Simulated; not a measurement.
Born–Oppenheimer molecular dynamics of CH₆NSi (9 atoms, charge 0, multiplicity 2). It starts from a relaxed structure.

All numbers below come from UKS PBE-D4/STO-3G.

| Property | Result |
| --- | --- |
| ensemble | NVE (velocity Verlet) |
| time step | 0.5 fs |
| steps asked | 266 |
| starting velocities drawn for | 1000 K |
| seed | 43446 |

Frames 2.5 fs apart, positions in Å, forces in eV/Å.

Velocities at 55.0 fs (Å/ps):

```
C -7.40 2.32 3.64
N 2.41 -4.01 -2.40
Si 1.08 1.01 -0.45
H 4.25 -12.61 8.80
H 4.57 10.52 -17.34
H 23.01 27.96 -29.81
H -1.27 -27.02 18.28
H -12.90 5.68 30.55
H 6.92 -4.66 -8.05
```

```xyz
9
Properties=species:S:1:pos:R:3:forces:R:3 time_fs=55.0 energy_less_start_eV=0.566 T=378
C -0.563 1.003 -0.794 -0.36 0.20 -0.12
N -0.810 0.446 0.579 0.93 -2.15 0.58
Si 0.589 -0.854 0.889 -1.26 1.00 2.20
H 0.497 1.151 -0.920 1.24 0.72 -0.56
H -1.103 1.944 -0.787 -0.27 1.09 -0.53
H -0.907 0.428 -1.672 -0.31 -0.59 0.05
H 1.759 -1.210 0.172 0.82 0.47 -1.20
H 0.036 -2.142 1.137 -0.82 -0.69 0.05
H 1.044 -0.426 2.227 0.03 -0.05 -0.47
9
Properties=species:S:1:pos:R:3:forces:R:3 time_fs=57.5 energy_less_start_eV=0.570 T=372
C -0.581 1.009 -0.786 1.39 1.08 -1.50
N -0.802 0.431 0.574 0.53 -1.74 0.44
Si 0.590 -0.851 0.890 -1.25 -0.43 1.61
H 0.530 1.142 -0.912 -0.48 0.66 -0.22
H -1.097 1.996 -0.842 0.14 -0.01 0.00
H -0.860 0.480 -1.739 -0.39 -0.56 0.77
H 1.778 -1.264 0.182 0.22 0.55 -0.93
H -0.017 -2.142 1.213 -0.35 0.17 -0.24
H 1.063 -0.436 2.197 0.19 0.28 0.07
9
Properties=species:S:1:pos:R:3:forces:R:3 time_fs=60.0 energy_less_start_eV=0.619 T=319
C -0.593 1.021 -0.785 2.16 1.72 -2.01
N -0.792 0.409 0.571 0.16 -1.01 0.08
Si 0.588 -0.848 0.895 -0.65 -1.63 0.71
H 0.542 1.171 -0.918 -1.15 0.45 -0.03
H -1.085 2.049 -0.896 0.27 -1.01 0.52
H -0.837 0.498 -1.762 -0.44 -0.51 1.05
H 1.808 -1.284 0.139 -0.87 0.73 -0.23
H -0.091 -2.133 1.274 0.22 0.81 -0.52
H 1.093 -0.430 2.171 0.30 0.45 0.44
9
Properties=species:S:1:pos:R:3:forces:R:3 time_fs=62.5 energy_less_start_eV=0.444 T=511
C -0.594 1.041 -0.794 1.61 0.70 -0.84
N -0.781 0.383 0.569 -0.18 -0.14 -0.36
Si 0.586 -0.849 0.901 -0.01 -1.25 0.61
H 0.494 1.227 -0.927 0.19 0.30 -0.13
H -1.060 2.049 -0.922 -0.46 -0.35 0.63
H -0.840 0.485 -1.728 -0.51 -0.62 0.42
H 1.791 -1.263 0.080 -1.13 0.59 0.11
H -0.154 -2.080 1.306 0.37 0.51 -0.48
H 1.140 -0.399 2.167 0.11 0.27 0.04
9
Properties=species:S:1:pos:R:3:forces:R:3 time_fs=65.0 energy_less_start_eV=0.320 T=649
C -0.587 1.065 -0.807 0.86 -1.06 0.63
N -0.771 0.356 0.564 -0.42 0.75 -0.76
Si 0.583 -0.853 0.909 0.33 0.31 0.94
H 0.458 1.302 -0.945 1.41 0.13 -0.36
H -1.064 2.031 -0.912 -1.27 0.72 0.42
H -0.872 0.436 -1.667 -0.32 -0.37 -0.11
H 1.710 -1.208 0.025 -0.48 0.14 -0.13
H -0.197 -2.000 1.310 0.06 -0.53 -0.12
H 1.193 -0.352 2.164 -0.17 -0.09 -0.51
9
Properties=species:S:1:pos:R:3:forces:R:3 time_fs=67.5 energy_less_start_eV=0.274 T=699
C -0.575 1.083 -0.818 0.81 -0.77 0.94
N -0.763 0.333 0.557 -0.54 1.48 -1.03
Si 0.581 -0.855 0.918 0.05 1.31 1.07
H 0.491 1.381 -0.982 -0.13 -0.39 -0.28
H -1.135 2.043 -0.876 -0.51 -0.37 0.27
H -0.921 0.369 -1.610 0.20 0.48 -0.01
H 1.603 -1.144 -0.040 0.41 -0.31 -0.63
H -0.236 -1.950 1.307 -0.10 -1.16 0.17
H 1.237 -0.310 2.133 -0.20 -0.28 -0.49
9
Properties=species:S:1:pos:R:3:forces:R:3 time_fs=70.0 energy_less_start_eV=0.375 T=588
C -0.560 1.098 -0.823 -0.07 -0.26 1.22
N -0.757 0.316 0.545 -0.58 1.89 -1.03
Si 0.579 -0.856 0.930 -0.38 0.52 0.12
H 0.519 1.440 -1.035 -1.23 -0.65 -0.06
H -1.235 2.035 -0.825 0.75 -1.30 0.00
H -0.960 0.328 -1.555 0.58 0.96 -0.14
H 1.515 -1.097 -0.138 0.36 -0.41 -0.29
H -0.276 -1.963 1.312 0.47 -0.58 0.08
H 1.271 -0.283 2.076 0.11 -0.18 0.09
9
Properties=species:S:1:pos:R:3:forces:R:3 time_fs=72.5 energy_less_start_eV=0.441 T=515
C -0.545 1.111 -0.822 -1.22 -1.07 1.83
N -0.754 0.306 0.529 -0.54 1.86 -0.70
Si 0.576 -0.855 0.942 -0.40 -0.57 -1.42
H 0.484 1.463 -1.093 -0.35 -0.24 -0.01
H -1.296 1.959 -0.773 0.83 -0.36 -0.23
H -0.966 0.340 -1.511 0.46 0.49 -0.74
H 1.446 -1.074 -0.250 -0.18 -0.31 0.75
H -0.289 -2.009 1.321 1.00 0.24 -0.04
H 1.312 -0.267 2.024 0.39 -0.04 0.56
9
Properties=species:S:1:pos:R:3:forces:R:3 time_fs=75.0 energy_less_start_eV=0.546 T=399
C -0.536 1.119 -0.813 -1.33 -2.47 1.89
N -0.753 0.305 0.510 -0.45 1.41 -0.17
Si 0.572 -0.855 0.951 0.12 -0.50 -1.89
H 0.431 1.473 -1.152 0.99 0.40 -0.02
H -1.313 1.866 -0.734 -0.26 1.47 -0.25
H -0.946 0.380 -1.510 0.11 -0.24 -1.10
H 1.370 -1.070 -0.319 -0.23 -0.27 1.23
H -0.246 -2.045 1.329 0.89 0.42 0.05
H 1.373 -0.255 2.001 0.16 -0.22 0.26
9
Properties=species:S:1:pos:R:3:forces:R:3 time_fs=77.5 energy_less_start_eV=0.482 T=469
C -0.534 1.115 -0.794 -0.96 -1.75 0.12
N -0.753 0.309 0.490 -0.37 0.72 0.41
Si 0.569 -0.856 0.956 0.71 0.53 -1.24
H 0.425 1.502 -1.208 0.24 0.17 0.70
H -1.338 1.849 -0.710 0.09 1.25 -0.35
H -0.917 0.410 -1.569 0.10 -0.04 -0.32
H 1.282 -1.082 -0.320 0.28 -0.33 0.66
H -0.152 -2.058 1.341 0.23 -0.10 0.32
H 1.444 -0.256 1.993 -0.32 -0.45 -0.29
9
Properties=species:S:1:pos:R:3:forces:R:3 time_fs=80.0 energy_less_start_eV=0.535 T=411
C -0.536 1.103 -0.775 -1.12 0.41 -2.01
N -0.756 0.317 0.473 -0.39 -0.03 1.05
Si 0.567 -0.856 0.959 0.61 1.20 -0.35
H 0.433 1.540 -1.223 -0.55 -0.36 1.37
H -1.354 1.901 -0.707 1.19 -0.25 -0.41
H -0.883 0.439 -1.645 0.10 0.32 0.75
H 1.212 -1.114 -0.285 0.95 -0.43 -0.52
H -0.044 -2.078 1.372 -0.35 -0.51 0.53
H 1.496 -0.283 1.969 -0.45 -0.34 -0.41
9
Properties=species:S:1:pos:R:3:forces:R:3 time_fs=82.5 energy_less_start_eV=0.485 T=466
C -0.544 1.092 -0.766 -0.65 1.55 -2.55
N -0.760 0.325 0.459 -0.56 -0.69 1.77
Si 0.566 -0.854 0.960 0.13 0.24 -0.62
H 0.415 1.559 -1.160 0.06 -0.42 1.13
H -1.307 1.944 -0.728 0.74 -0.61 -0.19
H -0.844 0.483 -1.682 -0.15 0.00 0.75
H 1.196 -1.171 -0.277 0.91 -0.31 -0.64
H 0.046 -2.122 1.433 -0.40 0.11 0.32
H 1.525 -0.328 1.924 -0.07 0.13 0.02
```

Of the whole run (133 fs, mean temperature of the second half 536 K): The conserved energy stayed within 0.34 meV per atom of its start (net change 0.22 meV per atom), so the integration is sound. The temperature averaged 0.54 of the 1000 K drawn at the start: a run that starts near a minimum puts about half its kinetic energy into the potential. A run of 0.13 ps of so small a system gives no equilibrium averages. Limits of this set-up: minimal basis.

Time of the run: 5.6 min on 1 thread of Intel(R) Xeon(R) 6975P-C (Granite Rapids) (shared host), peak memory 0.11 GiB.
